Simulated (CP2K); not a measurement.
# C2H4S (SMILES CC=S): levels of theory compared

Wanted: a comparison of 3 runs (MNDO, GFN0-xTB, GFN1-xTB) of C2H4S. 

The calculation is run with CP2K 2026.2.

1 further run of the same task is left out (set aside as unsound or not needed).

## (1) Starting point

The species is C2H4S (7 atoms), meant as a singlet with charge 0. SMILES: `CC=S`. Geometry: relaxed at GFN2-xTB.

Bond lengths: C1–C2 1.478 Å, C2–S3 1.614 Å, C1–H4 1.091 Å, C1–H5 1.091 Å, C1–H6 1.087 Å, C2–H7 1.087 Å. Angles: C1–C2–S3 124.6°, C1–C2–H7 116.3°, S3–C2–H7 119.1°, C2–C1–H4 109.8°, C2–C1–H5 109.8°, C2–C1–H6 111.0°, H4–C1–H5 107.0°, H4–C1–H6 109.6°, H5–C1–H6 109.5°.

## (2) Energy and forces at MNDO (run 1)

qs.inp

```
&global
  project_name qs
  run_type ENERGY_FORCE
  print_level MEDIUM
&end

&force_eval
  method QS
  &dft
    charge 0
    multiplicity 1
    &qs
      method MNDO
      eps_default 1.0E-10
      &se
        &coulomb
          cutoff [angstrom] 50
          rc_range [angstrom] 0
        &end
        &exchange
          cutoff [angstrom] 50
          rc_range [angstrom] 0
        &end
      &end
    &end
    # no periodic images
    &poisson
      periodic NONE
      poisson_solver ANALYTIC
    &end
    # self-consistent field
    &scf
      scf_guess ATOMIC
      eps_scf 1.0E-06
      max_scf 25
      &ot ON
        minimizer DIIS
        preconditioner FULL_ALL
        linesearch 3PNT
        stepsize 0.02
      &end
      &outer_scf
        eps_scf 1.0E-06
        max_scf 3
      &end
    &end
    &print
      &moments
        periodic F
        reference COM
        max_moment 1
      &end
      &mo_cubes
        nlumo 5
        nhomo -1
        write_cube F
      &end
      &hirshfeld OFF
      &end
    &end
  &end
  &subsys
    &cell
      abc [angstrom] 10.6 10 10.3
      periodic NONE
    &end
    &coord
      C     -0.560670     0.344790    -0.142330
      C      0.679910    -0.428810     0.077780
      S      1.346940    -0.702140     1.522380
      H     -1.302840    -0.280410    -0.641670
      H     -0.357840     1.188650    -0.803600
      H     -0.965400     0.708960     0.798270
      H      1.159890    -0.831050    -0.810830
    &end
    &topology
      &center_coordinates
      &end
    &end
  &end
  # extra output
  &print
    &forces ON
    &end
  &end
&end
```

Started as:

```
$ OMP_NUM_THREADS=1 cp2k.psmp -i qs.inp > qs.out 2>&1
```

Log:

```text
CP2K| version string:                                       CP2K version 2026.2
[...]
 GLOBAL| Method name                                                        CP2K
[...]
 GLOBAL| Run type                                                   ENERGY_FORCE
[...]
                             - Atoms:                                          7
[...]
                             - Spherical basis functions:                     16
[...]
 Number of electrons:                                                         18
[...]
     1 OT DIIS     0.20E-01    0.0     0.51343999       -15.8380055308 -1.58E+01
[...]
     1 OT DIIS     0.20E-01    0.0     0.00000092       -19.8624786343 -5.30E-12
  *** SCF run converged in     1 steps ***
  Core-core repulsion energy [eV]:                            829.92566712769462
  Core Hamiltonian energy [eV]:                              -844.43855162099385
  Two-electron integral energy [eV]:                        -1051.94529193461017
  Electronic energy [eV]:                                   -1370.41119758829882
  Total energy [eV]:                                         -540.48553046060431
  Atomic reference energy [eV]:                               541.37649018632965
  Heat of formation [kcal/mol]:                                20.54602099924168
[...]
 SE_DIPOLE| Moment [Debye]          1.08016810      -0.48707120       1.93003819
 SE_DIPOLE| Derivative [a.u.]       0.00000000       0.00000000       0.00000000
 *** WARNING in qs_scf_post_se.F:140 :: Printing of MO cube files not ***
 *** implemented for Semi-Empirical method.                           ***
 ENERGY| Total FORCE_EVAL ( QS ) energy [hartree]            -19.862478634303088
 FORCES| Atomic forces [hartree/bohr]
 FORCES|   Atom     x               y               z               |f|
 FORCES|      1  6.59572030E-03 -4.67796386E-03 -2.33726722E-03   8.41722580E-03
 FORCES|      2  3.64789840E-02 -1.62464266E-02  6.55878110E-02   7.67881736E-02
 FORCES|      3 -2.48221618E-02  9.67456294E-03 -5.79292807E-02   6.37615750E-02
 FORCES|      4 -1.27098211E-02 -8.93875582E-03 -5.63505808E-03   1.65286051E-02
 FORCES|      5  2.18983675E-03  1.43308690E-02 -8.30351198E-03   1.67068101E-02
 FORCES|      6 -9.82283014E-03  7.71356777E-03  1.28061075E-02   1.78880828E-02
 FORCES|      7  2.09027205E-03 -1.85585349E-03 -4.18880045E-03   5.03581956E-03
 FORCES| Sum    -4.02455846E-16 -4.16333634E-16  2.77555756E-16
 FORCES| Total atomic force                                       6.42138304E-16
[...]
```

It took 1.2 s on 1 thread of Intel Xeon 6975P-C (Granite Rapids), shared host; peak memory 0.19 GiB.

## (3) The energy at GFN0-xTB (run 2)

molecule.xyz

```xyz
7

C     -0.560670     0.344790    -0.142330
C      0.679910    -0.428810     0.077780
S      1.346940    -0.702140     1.522380
H     -1.302840    -0.280410    -0.641670
H     -0.357840     1.188650    -0.803600
H     -0.965400     0.708960     0.798270
H      1.159890    -0.831050    -0.810830
```

calc.inp

```
&GLOBAL
  PROJECT calc
  RUN_TYPE ENERGY
  PRINT_LEVEL LOW
&END
&FORCE_EVAL
  METHOD Quickstep
  &DFT
    &QS
      METHOD XTB
      EPS_DEFAULT 1.0E-10
      &XTB
        GFN_TYPE 0
        CHECK_ATOMIC_CHARGES F
      &END
    &END
    &POISSON
      PERIODIC NONE
      POISSON_SOLVER ANALYTIC
    &END
    &SCF
      SCF_GUESS ATOMIC
      EPS_SCF 1.0E-07
      MAX_SCF 150
      ADDED_MOS 4
      EPS_DIIS 1
      &DIAGONALIZATION
        ALGORITHM STANDARD
      &END
      &MIXING
        METHOD DIRECT_P_MIXING
        ALPHA 0.4
      &END
      &SMEAR ON
        METHOD FERMI_DIRAC
        ELECTRONIC_TEMPERATURE [K] 300
      &END
    &END
    &PRINT
      &MOMENTS
        PERIODIC F
        REFERENCE COM
        MAX_MOMENT 1
      &END
      &MO ON
        ENERGIES T
        OCCUPATION_NUMBERS T
        NDIGITS 6
        &EACH
          QS_SCF 0
        &END
        ADD_LAST NUMERIC
      &END
      &HIRSHFELD OFF
      &END
    &END
  &END
  &SUBSYS
    &CELL
      ABC 18.6 18 18.3
      PERIODIC NONE
    &END
    &TOPOLOGY
      COORD_FILE_NAME molecule.xyz
      COORD_FILE_FORMAT XYZ
      &CENTER_COORDINATES
      &END
    &END
  &END
&END
```

Started as:

```
$ OMP_NUM_THREADS=1 cp2k.psmp -i calc.inp > calc.out 2>&1
```

Log:

```text
CP2K| version string:                                       CP2K version 2026.2
[...]
 GLOBAL| Method name                                                        CP2K
[...]
 GLOBAL| Run type                                                         ENERGY
[...]
                             - Atoms:                                          7
[...]
                             - Spherical basis functions:                     25
[...]
 Number of electrons:                                                         18
[...]
  Fermi energy:                                                -0.34657679445572
[...]
 TB_DIPOLE| Moment [Debye]         -1.71883903       0.77934180      -3.01645507
 TB_DIPOLE| Derivative [a.u.]       0.00000000       0.00000000       0.00000000
[...]
 ENERGY| Total FORCE_EVAL ( QS ) energy [hartree]             -9.679168669216470
[...]
```

Run time: 0.91 s. Hardware: 1 thread of Intel Xeon 6975P-C (Granite Rapids), shared host; peak memory 0.19 GiB.

## (4) Energy and gradient at GFN1-xTB (run 3)

calc.inp

```
&GLOBAL
   PROJECT calc
   RUN_TYPE ENERGY_FORCE
   PRINT_LEVEL MEDIUM
&END GLOBAL

&FORCE_EVAL
   METHOD QUICKSTEP
   &DFT
      CHARGE 0
      MULTIPLICITY 1
      &QS
         METHOD XTB
         EPS_DEFAULT 1.0E-10
         &XTB
            GFN_TYPE TBLITE
            &TBLITE
               METHOD GFN1
            &END TBLITE
            CHECK_ATOMIC_CHARGES F
         &END XTB
      &END QS
      &POISSON
         PERIODIC NONE
         POISSON_SOLVER ANALYTIC
      &END POISSON
      &SCF
         SCF_GUESS ATOMIC
         EPS_SCF 1.0E-06
         MAX_SCF 150
         ADDED_MOS 8
         &DIAGONALIZATION
            ALGORITHM STANDARD
         &END DIAGONALIZATION
         &MIXING
            METHOD DIRECT_P_MIXING
            ALPHA 0.4
         &END MIXING
      &END SCF
      &PRINT
         &MOMENTS
            PERIODIC F
            REFERENCE COM
            MAX_MOMENT 1
         &END MOMENTS
         &MO ON
            ENERGIES T
            OCCUPATION_NUMBERS T
            NDIGITS 6
            &EACH
               QS_SCF 0
            &END EACH
            ADD_LAST NUMERIC
         &END MO
         &HIRSHFELD OFF
         &END HIRSHFELD
      &END PRINT
   &END DFT
   &SUBSYS
      &CELL
         ABC [angstrom] 18.6 18 18.3
         PERIODIC NONE
      &END CELL
      &COORD
         UNIT bohr
         C     -1.0595127     0.6515587    -0.2689647
         C      1.2848437    -0.8103335     0.1469829
         S      2.5453477    -1.3268523     2.8768813
         H     -2.4620108    -0.5298981    -1.2125806
         H     -0.6762196     2.2462230    -1.5185839
         H     -1.8243416     1.3397402     1.5085117
         H      2.1918744    -1.5704569    -1.5322466
      &END COORD
      &TOPOLOGY
         &CENTER_COORDINATES
         &END CENTER_COORDINATES
      &END TOPOLOGY
   &END SUBSYS
   &PRINT
      &FORCES ON
      &END FORCES
   &END PRINT
&END FORCE_EVAL
```

Started as:

```
$ OMP_NUM_THREADS=1 cp2k.psmp calc.inp > calc.out
```

Log:

```text
CP2K| version string:                                       CP2K version 2026.2
[...]
 GLOBAL| Method name                                                        CP2K
[...]
 GLOBAL| Run type                                                   ENERGY_FORCE
[...]
                             - Atoms:                                          7
[...]
                             - Spherical basis functions:                     25
[...]
 Number of electrons:                                                         18
[...]
  *** SCF run converged in    12 steps ***
[...]
  Fermi energy:                                                -0.33968099044981
[...]
 TB_DIPOLE| Moment [Debye]         -0.94746271       0.45672407      -1.41215388
 TB_DIPOLE| Derivative [a.u.]       0.00000000       0.00000000       0.00000000
[...]
 ENERGY| Total FORCE_EVAL ( QS ) energy [hartree]            -10.027820720462314
 FORCES| Atomic forces [hartree/bohr]
 FORCES|   Atom     x               y               z               |f|
 FORCES|      1 -4.91630043E-03  2.62256884E-03 -3.94249072E-03   6.82576811E-03
 FORCES|      2  8.95999054E-03 -5.23956286E-03  3.80176587E-03   1.10538624E-02
 FORCES|      3  2.13055942E-04  3.33217067E-04  4.67938663E-03   4.69607130E-03
 FORCES|      4 -1.15602952E-03 -4.28498165E-04  5.00382790E-05   1.23390387E-03
 FORCES|      5 -7.48061391E-05  1.32558144E-03 -2.28475660E-04   1.34720571E-03
 FORCES|      6 -7.36357976E-04  5.54851024E-04  1.06611725E-03   1.40949946E-03
 FORCES|      7 -2.28955242E-03  8.31842653E-04 -5.42634165E-03   5.94804137E-03
 FORCES| Sum     4.81385765E-17  1.14274909E-16  1.08420217E-16
 FORCES| Total atomic force                                       1.64714969E-16
[...]
```

Run time: 0.95 s. Hardware: 1 thread of Intel Xeon 6975P-C (Granite Rapids), shared host; peak memory 0.19 GiB.

## (5) The series

```csv
run,level,task,SCF convergence threshold,energy (Eh),dipole moment (D),largest force (eV/Å),wall time
1,MNDO,gradient,1e-06,-19.862479,2.26,3.949,1.2 s
2,GFN0-xTB,energy,1e-07,-9.679169,3.56,–,0.91 s
3,GFN1-xTB,gradient,1e-06,-10.027821,1.76,0.568,0.95 s
```

## (6) Outcome

| quantity | value |
| --- | --- |
| run 3: total energy | -10.02782 Eh |
| run 3: dipole moment (from atomic charges alone) | 1.76 D |
| run 3: HOMO energy | -10.52 eV |
| run 3: LUMO energy | -8.35 eV |
| run 3: HOMO–LUMO gap | 2.17 eV |
| run 3: largest force on an atom | 0.568 eV/Å |

In words: The dipole moment (its size) runs from 1.76 D (GFN1-xTB) to 3.56 D (GFN0-xTB). Some of these are taken from atomic charges alone. Force-field and semi-empirical energies have zeros of their own, so their totals don't compare. All runs together took 3.1 s, the longest 1.2 s.
